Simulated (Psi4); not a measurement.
# C2H5F (SMILES CCF): CCSD/aug-cc-pVDZ

What is the energy change on altering one bond length of C2H5F at CCSD/aug-cc-pVDZ? 

Program for the calculation: Psi4 1.11.

2 further runs of the same task are left out: 2 set aside as unsound or not needed. Runs told in other sessions of the task aren't counted.

## (1) The system as given

C2H5F: 8 atoms, total charge 0, spin state singlet. As SMILES, `CCF`. Geometry: relaxed at PBE0-D4/def2-TZVP.

Bond lengths: C1–C2 1.504 Å, C2–F3 1.386 Å, C1–H4 1.093 Å, C1–H5 1.092 Å, C1–H6 1.091 Å, C2–H7 1.094 Å, C2–H8 1.094 Å. Some angles: C1–C2–F3 110.1°, C1–C2–H7 111.6°, C1–C2–H8 111.6°, F3–C2–H7 107.4°, F3–C2–H8 107.4°, C2–C1–H4 109.9°, C2–C1–H5 110.8°, C2–C1–H6 110.8°, H7–C2–H8 108.6°, H4–C1–H5 108.4°.

## (2) A single-point energy at CCSD/aug-cc-pVDZ

The input, c2h5f.json:

```json
{
 "schema_name": "qcschema_input",
 "schema_version": 1,
 "molecule": {
  "schema_name": "qcschema_molecule",
  "schema_version": 2,
  "symbols": ["C", "C", "F", "H", "H", "H", "H", "H"],
  "geometry": [-0.81579477, 1.07128574, -0.50002153, 0.71507237, -1.13213492, 0.43558187, 3.14318146, -0.35224495, 1.03273533, -2.72857555, 0.44862098, -0.96867361, 0.03514891, 1.88689154, -2.1928382, -0.94542998, 2.53790219, 0.94448512, 0.87683292, -2.61065664, -1.0011769, -0.10639158, -1.95775627, 2.14446121],
  "molecular_charge": 0,
  "molecular_multiplicity": 1,
  "fix_symmetry": "c1"
 },
 "driver": "energy",
 "model": {
  "method": "ccsd",
  "basis": "aug-cc-pVDZ"
 },
 "keywords": {
  "puream": true,
  "e_convergence": 1e-09,
  "d_convergence": 1e-08,
  "scf_type": "pk",
  "num_frozen_docc": 3
 }
}
```

Started as:

```sh
$ psi4 --qcschema c2h5f.json -n 1 --memory 1600MB
```

stdout:

```text
[...]
  Running in c1 symmetry.
[...]
  Nuclear repulsion =   79.415969169576826
[...]
  Multiplicity = 1
[...]
  Nalpha       = 13
  Nbeta        = 13
[...]
    Number of basis functions: 114
[...]
   @RHF iter   1:  -178.00950588883066   -5.76460e-01   3.48321e-03 DIIS/ADIIS
[...]
   @RHF iter  11:  -178.10367439541119   -3.35376e-12   3.52936e-09 DIIS
[...]
    Orbital Energies [Eh]
    ---------------------
    Doubly Occupied:
       1A    -26.284668     2A    -11.314480     3A    -11.233583
       4A     -1.588551     5A     -1.037823     6A     -0.863861
       7A     -0.702479     8A     -0.693654     9A     -0.653160
      10A     -0.579147    11A     -0.549488    12A     -0.509422
      13A     -0.494002
[...]
  @RHF Final Energy:  -178.10367439541119
   => Energetics <=
    Nuclear Repulsion Energy =             79.4159691695768259
    One-Electron Energy =                -402.0306507495960773
    Two-Electron Energy =                 144.5110071846080473
    Total Energy =                       -178.1036743954111898
[...]
 Multipole Moments:
 ------------------------------------------------------------------------------------
     Multipole            Electronic (a.u.)      Nuclear  (a.u.)        Total (a.u.)
 ------------------------------------------------------------------------------------
 L = 1.  Multiply by 2.5417464519 to convert [e a0] to [Debye]
 Dipole X            :          4.4962156           -5.2858605           -0.7896448
 Dipole Y            :         -0.7926363            0.6205919           -0.1720444
 Dipole Z            :          1.5697869           -1.7809000           -0.2111131
 Magnitude           :                                                    0.8352886
[...]
      * MP2 total energy                      = -178.609041721895579
[...]
      * CCSD total energy                     = -178.642644408054935
[...]
```

The result, in JSON:

```text
{
 "driver": "energy",
 "model": {
  "method": "ccsd",
  "basis": "aug-cc-pVDZ"
 },
 "success": true,
 "return_result": -178.64264440805493,
 "properties": {
  "calcinfo_nbasis": 114,
  "calcinfo_nmo": 114,
  "calcinfo_nalpha": 13,
  "calcinfo_nbeta": 13,
  "calcinfo_natom": 8,
  "nuclear_repulsion_energy": 79.41596916957683,
  "return_energy": -178.64264440805493,
  "scf_one_electron_energy": -402.0306507495961,
  "scf_two_electron_energy": 144.51100718460805,
  "scf_dipole_moment": [-0.7896448326091399, -0.172044405802378, -0.2111130982523517],
  "scf_total_energy": -178.1036743954112,
  "scf_iterations": 11,
  "mp2_same_spin_correlation_energy": -0.12174601196985341,
  "mp2_opposite_spin_correlation_energy": -0.38362131451322506,
  "mp2_singles_energy": -2.8254567152595567e-25,
  "mp2_doubles_energy": -0.5053673264830785,
  "mp2_correlation_energy": -0.5053673264830785,
  "mp2_total_energy": -178.60904172189558,
  "ccsd_same_spin_correlation_energy": -0.11210585489830921,
  "ccsd_opposite_spin_correlation_energy": -0.4268641577441377,
  "ccsd_singles_energy": 0.0,
  "ccsd_doubles_energy": -0.5389700126424469,
  "ccsd_correlation_energy": -0.5389700126424471,
  "ccsd_total_energy": -178.64264440805493,
  "ccsd_iterations": 16
 }
}
```

Run time: 86 s. Hardware: 1 thread of Intel Xeon Platinum 8259CL at 2.50GHz (Skylake/Cascade Lake), shared host; peak memory 1.3 GiB.

## (3) The distorted shape at the same level

The input, c2h5f.inp:

```
memory 1600 mb

molecule mol {
  C     -0.656833     0.351117     0.183265
  C      0.153267    -0.814883     0.678365
  F      1.438167    -0.402183     0.994365
  H     -1.669033     0.021617    -0.064735
  H      0.018600     0.998500    -1.160400
  H     -0.725433     1.127217     0.947665
  H      0.238867    -1.597283    -0.081935
  H     -0.281433    -1.251783     1.582665
  symmetry c1
  no_reorient
  no_com
}

set basis aug-cc-pVDZ
set puream true
set e_convergence 1e-09
set d_convergence 1e-08
set scf_type pk
set num_frozen_docc 3

energy_value, wavefunction = energy('ccsd', return_wfn=True)
```

Started as:

```sh
$ psi4 -i c2h5f.inp -o c2h5f.out -n 1
```

c2h5f.out:

```text
[...]
  Running in c1 symmetry.
[...]
  Nuclear repulsion =   77.849467928533969
[...]
  Multiplicity = 1
[...]
  Nalpha       = 13
  Nbeta        = 13
[...]
    Number of basis functions: 114
[...]
   @RHF iter   1:  -177.91187368860034   -7.15366e-01   3.45661e-03 ADIIS/DIIS
[...]
   @RHF iter  11:  -178.02065181404672   -1.02887e-11   6.22064e-09 DIIS
[...]
    Orbital Energies [Eh]
    ---------------------
    Doubly Occupied:
       1A    -26.288732     2A    -11.324860     3A    -11.287843
       4A     -1.592426     5A     -1.036030     6A     -0.854262
       7A     -0.704722     8A     -0.699120     9A     -0.655024
      10A     -0.574667    11A     -0.537455    12A     -0.516790
      13A     -0.428331
[...]
  @RHF Final Energy:  -178.02065181404672
   => Energetics <=
    Nuclear Repulsion Energy =             77.8494679285339686
    One-Electron Energy =                -398.7397161473639926
    Two-Electron Energy =                 142.8695964047833229
    Total Energy =                       -178.0206518140467153
[...]
 Multipole Moments:
 ------------------------------------------------------------------------------------
     Multipole            Electronic (a.u.)      Nuclear  (a.u.)        Total (a.u.)
 ------------------------------------------------------------------------------------
 L = 1.  Multiply by 2.5417464519 to convert [e a0] to [Debye]
 Dipole X            :        -15.0497044           14.1798907           -0.8698137
 Dipole Y            :         13.1044369          -13.4245672           -0.3201303
 Dipole Z            :        -28.9573649           28.9927924            0.0354275
 Magnitude           :                                                    0.9275313
[...]
      * MP2 total energy                      = -178.533518278792116
[...]
      * CCSD total energy                     = -178.571005155326759
[...]
```

Run time: 90 s. Hardware: 1 thread of Intel Xeon Platinum 8259CL at 2.50GHz (Skylake/Cascade Lake), shared host; peak memory 1.3 GiB.

## (4) What came out

At CCSD/aug-cc-pVDZ, 3 core orbitals frozen:

| quantity | value |
| --- | --- |
| first shape: total energy | -178.64264 Eh |
| first shape: HOMO energy (Hartree–Fock orbitals) | -13.44 eV |
| first shape: LUMO energy (Hartree–Fock orbitals) | 0.97 eV |
| first shape: HOMO–LUMO gap (Hartree–Fock orbitals) | 14.41 eV |
| first shape: correlation energy (3 core orbitals frozen) | -539.0 mEh |
| first shape: T1 diagnostic | 0.011 |
| distorted shape: total energy | -178.57101 Eh |
| distorted shape: HOMO energy (Hartree–Fock orbitals) | -11.66 eV |
| distorted shape: LUMO energy (Hartree–Fock orbitals) | 0.91 eV |
| distorted shape: HOMO–LUMO gap (Hartree–Fock orbitals) | 12.57 eV |
| distorted shape: correlation energy (3 core orbitals frozen) | -550.4 mEh |
| distorted shape: T1 diagnostic | 0.013 |
| energy change with the C1–H5 bond stretched from 1.092 to 1.637 Å | 1.949 eV |

In words: With the C1–H5 bond stretched from 1.092 to 1.637 Å the energy rises by 1.95 eV (188 kJ/mol). The first shape isn't relaxed at this level, so the change isn't measured from a minimum.
